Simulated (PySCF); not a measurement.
Geometry:
```tsv
atom	x (Å)	y (Å)	z (Å)
C1	2.440	-0.436	-0.231
C2	1.466	-0.083	0.877
S3	0.341	1.281	0.404
C4	-0.881	0.340	-0.517
C5	-1.941	-0.397	0.241
C6	-2.290	0.839	-0.528
H7	3.053	0.426	-0.482
H8	3.092	-1.247	0.091
H9	1.911	-0.756	-1.126
H10	1.994	0.274	1.760
H11	0.839	-0.931	1.150
H12	-0.480	-0.095	-1.423
H13	-2.266	-1.356	-0.135
H14	-1.926	-0.329	1.319
H15	-2.505	1.736	0.031
H16	-2.854	0.744	-1.444
```

Geometry: GFN2-xTB; GIAO absolute shieldings from PySCF 2.14.0 with density-fitted response routines, gas phase, non-relativistic, averaged over equivalent atoms.

At BHandHLYP/3-21G (78 basis functions, of the order of 17 core-seconds):
| atoms | σ (ppm) |
| --- | --- |
| C2 | 180.9 |
| C1 | 191.7 |
| C4 | 192.7 |
| C5/C6 | 198.5 |
| S3 | 577.1 |
| H10/H11 | 31.10 |
| H12 | 31.58 |
| H7/H8/H9 | 32.00 |
| H13/H16 | 32.37 |
| H14/H15 | 32.71 |

Q: What do these become at PBE0/6-311G**?

A: 
```json
{"atoms": "C2", "σ at PBE0/6-311G**": "155.0", "change": "-25.9"}
{"atoms": "C1", "σ at PBE0/6-311G**": "171.8", "change": "-19.9"}
{"atoms": "C4", "σ at PBE0/6-311G**": "169.2", "change": "-23.5"}
{"atoms": "C5/C6", "σ at PBE0/6-311G**": "180.2", "change": "-18.3"}
{"atoms": "S3", "σ at PBE0/6-311G**": "439.5", "change": "-137.6"}
{"atoms": "H10/H11", "σ at PBE0/6-311G**": "29.46", "change": "-1.64"}
{"atoms": "H12", "σ at PBE0/6-311G**": "29.85", "change": "-1.73"}
{"atoms": "H7/H8/H9", "σ at PBE0/6-311G**": "30.71", "change": "-1.29"}
{"atoms": "H13/H16", "σ at PBE0/6-311G**": "31.26", "change": "-1.11"}
{"atoms": "H14/H15", "σ at PBE0/6-311G**": "31.55", "change": "-1.16"}
```

The largest change is at S3 (sulfide sulfur). Cost: 176 basis functions, about 50 core-seconds. The order of the carbon signals changes between the two levels.

Hardware used for the timed run behind this: one thread of Intel Xeon at 2.7 GHz. The host was shared with other jobs.
